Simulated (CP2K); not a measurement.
# O2F (SMILES [O]OF) at UKT2/x2c-SVPall (ngrids 4), part 2 of 2

CP2K 2026.2. Earlier steps stand in the parts before.

### 3 The singlet cation

molecule.xyz reads:

```xyz
3

O      0.949760    -0.292600     0.491570
O      0.124690     0.486900     0.122000
F     -1.074440    -0.194290    -0.613560
```

mol.inp reads:

```
&global
   project mol
   run_type ENERGY_FORCE
   print_level MEDIUM
&end global

&force_eval
   method Quickstep
   &dft
      basis_set_file_name ./x2c_svpall.basis
      potential_file_name POTENTIAL
      charge 1
      &qs
         method GAPW
         eps_default 1.0E-10
      &end qs
      &mgrid
         cutoff 280
         rel_cutoff 60
         ngrids 4
      &end mgrid
      &poisson
         periodic NONE
         poisson_solver ANALYTIC
      &end poisson
      &scf
         scf_guess ATOMIC
         eps_scf 1.0E-06
         max_scf 40
         &ot
            minimizer CG
            preconditioner FULL_SINGLE_INVERSE
         &end ot
         &outer_scf
            eps_scf 1.0E-06
            max_scf 10
         &end outer_scf
      &end scf
      &xc
         &xc_functional
            &gga_xc_kt2
            &end gga_xc_kt2
         &end xc_functional
      &end xc
      &print
         &moments
            periodic F
            reference COM
            max_moment 1
         &end moments
         &mo_cubes
            nlumo 1
            nhomo -1
            write_cube F
         &end mo_cubes
         &lowdin ON
         &end lowdin
         &hirshfeld OFF
         &end hirshfeld
         &mo_molden ON
            ndigits 8
            nlumo 1
         &end mo_molden
         &eeq_charges ON
         &end eeq_charges
         &overlap_condition ON
         &end overlap_condition
      &end print
   &end dft
   &subsys
      &cell
         abc 10 8.8 9.1
         periodic NONE
      &end cell
      &topology
         coord_file_name molecule.xyz
         coord_file_format XYZ
         &center_coordinates
         &end center_coordinates
      &end topology
      &kind O
         basis_set x2c-SVPall
         potential ALL
      &end kind
      &kind F
         basis_set x2c-SVPall
         potential ALL
      &end kind
   &end subsys
   &print
      &forces ON
      &end forces
   &end print
&end force_eval
```

The run is started by

```console
$ OMP_NUM_THREADS=1 cp2k.psmp -i mol.inp > mol.out 2>&1
```

Log:

```text
CP2K| version string:                                       CP2K version 2026.2
 CP2K| Input file name                                                   mol.inp

 GLOBAL| Basis set file name                                  ./x2c_svpall.basis
 GLOBAL| Potential file name                                           POTENTIAL
 GLOBAL| Coordinate file name                                       molecule.xyz
 GLOBAL| Method name                                                        CP2K
 GLOBAL| Project name                                                        mol
 GLOBAL| Run type                                                   ENERGY_FORCE
 GLOBAL| FFT library                                                       FFTW3
 GLOBAL| Diagonalization library                                       ScaLAPACK
 GLOBAL| Global print level                                               MEDIUM
 GLOBAL| Total number of message passing processes                             1
 GLOBAL| Number of threads for this process                                    1
 GLOBAL| CPU model name                                                  UNKNOWN

 CELL| Volume [angstrom^3]:                                           800.800000
 CELL| Vector a [angstrom]:      10.000     0.000     0.000   |a| =    10.000000
 CELL| Vector b [angstrom]:       0.000     8.800     0.000   |b| =     8.800000
 CELL| Vector c [angstrom]:       0.000     0.000     9.100   |c| =     9.100000
 CELL| Angle (b,c), alpha [degree]:                                    90.000000
 CELL| Angle (a,c), beta  [degree]:                                    90.000000
 CELL| Angle (a,b), gamma [degree]:                                    90.000000
 CELL| Numerically orthorhombic:                                             YES
 CELL| Periodicity                                                          NONE

 GENERATE|  Preliminary Number of Bonds generated:                             0
 GENERATE|  Achieved consistency in connectivity generation.

 DFT| Spin restricted Kohn-Sham (RKS) calculation                            RKS
 DFT| Multiplicity                                                             1
 DFT| Number of spin states                                                    1
 DFT| Charge                                                                   1
 DFT| Self-interaction correction (SIC)                                       NO
 DFT| Cutoffs: density                                              1.000000E-10
 DFT|          gradient                                             1.000000E-10
 DFT|          tau                                                  1.000000E-10
 DFT|          cutoff_smoothing_range                               0.000000E+00
 DFT| XC density smoothing                                                  NONE
 DFT| XC derivatives                                                          PW

 FUNCTIONAL| GGA_XC_KT2:
 FUNCTIONAL| {scale=1.000, spin-unpolarized}

 QS| Method:                                                                GAPW
 QS| Density plane wave grid type                        NON-SPHERICAL FULLSPACE
 QS| Number of grid levels:                                                    4
 QS| Density cutoff [a.u.]:                                                140.0
 QS| Multi grid cutoff [a.u.]: 1) grid level                               140.0
 QS|                           2) grid level                                46.7
 QS|                           3) grid level                                15.6
 QS|                           4) grid level                                 5.2
 QS| Grid level progression factor:                                          3.0
 QS| Relative density cutoff [a.u.]:                                        30.0
 QS| Interaction thresholds: eps_pgf_orb:                                1.0E-05
 QS|                         eps_filter_matrix:                          0.0E+00
 QS|                         eps_core_charge:                            1.0E-12
 QS|                         eps_rho_gspace:                             1.0E-10
 QS|                         eps_rho_rspace:                             1.0E-10
 QS|                         eps_gvg_rspace:                             1.0E-05
 QS|                         eps_ppl:                                    1.0E-02
 QS|                         eps_ppnl:                                   1.0E-07
 QS| GAPW|      One center basis from orbital basis primitives
 QS| GAPW|                   eps_fit:                                    1.0E-04
 QS| GAPW|                   eps_iso:                                    1.0E-12
 QS| GAPW|                   eps_svd:                                    1.0E-08
 QS| GAPW|                   eps_cpc:                                    1.0E-10
 QS| GAPW|   atom-r-grid: quadrature:                                     GC_LOG
 QS| GAPW|      atom-s-grid:  max l :                                          4
 QS| GAPW|      max_l_rho0 :                                                   2

 ATOMIC KIND INFORMATION

  1. Atomic kind: O                                     Number of atoms:       2

     Orbital Basis Set                                                x2c-SVPall

       Number of orbital shell sets:                                           3
       Number of orbital shells:                                               6
       Number of primitive Cartesian functions:                               12
[... 149 lines left out ...]
  Step     Update method      Time    Convergence         Total energy    Change
[... 18 lines left out ...]
  Core Hamiltonian energy:                                    -18.38590884901361
  Hartree energy:                                              39.25744317591335
  Exchange-correlation energy:                                -10.29166922975611
[... 4 lines left out ...]
  Total energy:                                              -252.79432458672449
[... 1 line left out ...]
  outer SCF iter =    1 RMS gradient =   0.50E-02 energy =       -252.7943245867
[... 11 lines left out ...]
  Step     Update method      Time    Convergence         Total energy    Change
[... 18 lines left out ...]
  Core Hamiltonian energy:                                    -18.38203093333591
  Hartree energy:                                              39.24929746860420
  Exchange-correlation energy:                                -10.29537893131302
[... 4 lines left out ...]
  Total energy:                                              -252.80369225140259
[... 1 line left out ...]
  outer SCF iter =    2 RMS gradient =   0.53E-03 energy =       -252.8036922514
[... 11 lines left out ...]
  Step     Update method      Time    Convergence         Total energy    Change
[... 18 lines left out ...]
  Core Hamiltonian energy:                                    -18.38194144889449
  Hartree energy:                                              39.24922532010825
  Exchange-correlation energy:                                -10.29536226565144
[... 4 lines left out ...]
  Total energy:                                              -252.80369310451385
[... 1 line left out ...]
  outer SCF iter =    3 RMS gradient =   0.16E-05 energy =       -252.8036931045
[... 11 lines left out ...]
  Step     Update method      Time    Convergence         Total energy    Change
[... 7 lines left out ...]
  *** SCF run converged in     6 steps ***

  Electronic density on regular grids:        -17.1104124661        6.8895875339
  Core density on regular grids:               25.0000000000        0.0000000000
  Hard and soft densities (Lebedev):          -26.3288964725      -19.4392846088
  Total Rho_soft + Rho1_hard - Rho1_soft      -24.0000243298
  Total charge density (r-space):               0.9999756702
  Total Rho_soft + Rho0_soft (g-space):         0.9999752966

  Overlap energy of the core charge distribution:               0.00000000335357
  Self energy of the core charge distribution:               -250.38363014053527
  Core Hamiltonian energy:                                    -18.38194088145655
  Hartree energy:                                              39.24922448506871
  Exchange-correlation energy:                                -10.29536187123839

  GAPW| Exc from hard and soft atomic rho1:                   -20.09328828157600
  GAPW| local Eh = 1 center integrals:                          7.10130358185735

  Total energy:                                              -252.80369310452656

  outer SCF iter =    4 RMS gradient =   0.71E-06 energy =       -252.8036931045
  outer SCF loop converged in   4 iterations or  248 steps

  Using OT eigensolver for additional unoccupied orbitals spin            1
  Lowest Eigenvalues of the unoccupied subspace spin            1
 -----------------------------------------------------
 OT| Eigensolver reached convergence in 53 iterations
      -0.63985672

 MO_MOLDEN| Writing      1 unoccupied orbitals to molden file

 !-----------------------------------------------------------------------------!
                     Mulliken Population Analysis

 #  Atom  Element  Kind  Atomic population                           Net charge
       1     O        1          7.577088                              0.422912
       2     O        1          7.557865                              0.442135
       3     F        2          8.865047                              0.134953
 # Total charge                             24.000000                  1.000000

 !-----------------------------------------------------------------------------!
 EEQ| Molecular solver time[s]                                             0.000

 EEQ Charges (Parametrization 2019 (Molecules))

 #     Atom  Element     Kind            Atomic Charge
          1      O          1                   0.3122
          2      O          1                   0.3408
          3      F          2                   0.3470

 LOWDIN POPULATION ANALYSIS

 #  Atom  Element  Kind  Atomic population                           Net charge
       1     O        1          7.612166                              0.387834
       2     O        1          7.514661                              0.485339
       3     F        2          8.873174                              0.126826
 # Total charge                             24.000000                  1.000000

 ELECTRIC/MAGNETIC MOMENTS
  Reference Point [Bohr]              9.44704012      8.10962267      8.64533905
  Charges
    Electronic=    -24.00000000    Core=    25.00000000    Total=     1.00000000
  Dipoles are based on the traditional operator.
  Dipole moment [Debye]
    X=  0.1601834E+01 Y=  0.3358897E+00 Z=  0.9197888E+00  Total=      1.8774198

  Eigenvalues of the occupied subspace spin            1
 ---------------------------------------------
     -25.13570249    -19.87871056    -19.79416736     -1.68879033
      -1.44526070     -1.16487351     -0.94738342     -0.92568184
      -0.91922250     -0.72074426     -0.71750356     -0.70575678
 Fermi Energy [eV] :  -19.204619

  Using OT eigensolver for additional unoccupied orbitals spin            1
  Lowest Eigenvalues of the unoccupied subspace spin            1
 -----------------------------------------------------
 OT| Eigensolver reached convergence in 53 iterations
      -0.63985672

 HOMO - LUMO gap [eV] :    1.793232

 ENERGY| Total FORCE_EVAL ( QS ) energy [hartree]           -252.803693104528179

 FORCES| Atomic forces [hartree/bohr]
 FORCES|   Atom     x               y               z               |f|
 FORCES|      1 -5.65073864E-02  6.10907264E-02 -2.45876286E-02   8.67739192E-02
 FORCES|      2  3.81379826E-02 -7.65488914E-02  1.25936295E-02   8.64455782E-02
 FORCES|      3  1.82799978E-02  1.54730356E-02  1.17657703E-02   2.66834500E-02
 FORCES| Sum    -8.94060131E-05  1.48706488E-05 -2.28228712E-04
 FORCES| Total atomic force                                       2.45566521E-04

 MEMORY| Estimated peak process memory [MiB]                                 463

 -------------------------------------------------------------------------------
 ----                             MULTIGRID INFO                            ----
 -------------------------------------------------------------------------------
 count for grid        1:          13548          cutoff [a.u.]          140.00
 count for grid        2:           1209          cutoff [a.u.]           46.67
 count for grid        3:             79          cutoff [a.u.]           15.56
 count for grid        4:              0          cutoff [a.u.]            5.19
 total gridlevel count  :          14836

 -------------------------------------------------------------------------------
 -                                                                             -
 -                                T I M I N G                                  -
 -                                                                             -
 -------------------------------------------------------------------------------
 SUBROUTINE                       CALLS  ASD         SELF TIME        TOTAL TIME
                                MAXIMUM       AVERAGE  MAXIMUM  AVERAGE  MAXIMUM
 CP2K                                 1  1.0    0.010    0.010  113.754  113.754
 qs_forces                            1  2.0    0.000    0.000  113.548  113.548
 qs_energies                          1  3.0    0.000    0.000  113.065  113.065
 scf_env_do_scf                       1  4.0    0.000    0.000  112.467  112.467
 scf_env_do_scf_inner_loop          248  5.0    0.020    0.020  110.398  110.398
 rebuild_ks_matrix                  249  7.0    0.001    0.001   94.769   94.769
 qs_ks_build_kohn_sham_matrix       249  8.0    0.033    0.033   94.768   94.768
 qs_ks_update_qs_env                252  6.0    0.001    0.001   94.297   94.297
 qs_vxc_create                      249  9.0    0.004    0.004   68.642   68.642
 fft_wrap_pw1pw2                   3384 11.0    0.051    0.051   59.200   59.200
 fft_wrap_pw1pw2_140               2256 12.5    0.304    0.304   57.448   57.448
 xc_rho_set_and_dset_create         249 11.0    0.564    0.564   51.480   51.480
 xc_vxc_pw_create                   127 10.0    0.564    0.564   44.528   44.528
 fft3d_s                           3385 13.0   37.843   37.843   37.859   37.859
 xc_functional_eval                1743 11.1    0.007    0.007   35.008   35.008
 -------------------------------------------------------------------------------

 -------------------------------------------------------------------------------
```

It took 1.9 min on 1 thread of Arm Neoverse V1, shared host; peak memory 0.45 GiB.

Atomic charges (e):

```csv
atom,Mulliken,Löwdin
O1,+0.423,+0.388
O2,+0.442,+0.485
F3,+0.135,+0.127
```

### 4 Results

What follows sums up all 2 parts.

At UKT2/x2c-SVPall (ngrids 4):

| quantity | value |
| --- | --- |
| doublet O2F: total energy | -253.26355 Eh |
| doublet O2F: dipole moment | 1.24 D |
| doublet O2F: HOMO energy (highest over α and β) | -7.48 eV |
| doublet O2F: LUMO energy (lowest over α and β) | -5.05 eV |
| doublet O2F: ⟨S²⟩ | 0.768 |
| doublet O2F: largest force on an atom | 1.053 eV/Å |
| singlet cation: total energy | -252.80369 Eh |
| singlet cation: HOMO energy | -19.20 eV |
| singlet cation: LUMO energy | -17.41 eV |
| singlet cation: HOMO–LUMO gap | 1.79 eV |
| singlet cation: largest force on an atom | 4.462 eV/Å |
| vertical ionisation energy (to the singlet cation) | 12.513 eV |

In words: The vertical ionisation energy comes to 12.51 eV (289 kcal/mol). The largest force (doublet O2F) is 1.05 eV/Å: the shape isn't a stationary point for this species at this level. Only the singlet of the ionised species was computed; a triplet could lie lower. The basis (doublet O2F) was made for a relativistic Hamiltonian, but the run is non-relativistic. The basis (singlet cation) was made for a relativistic Hamiltonian, but the run is non-relativistic.
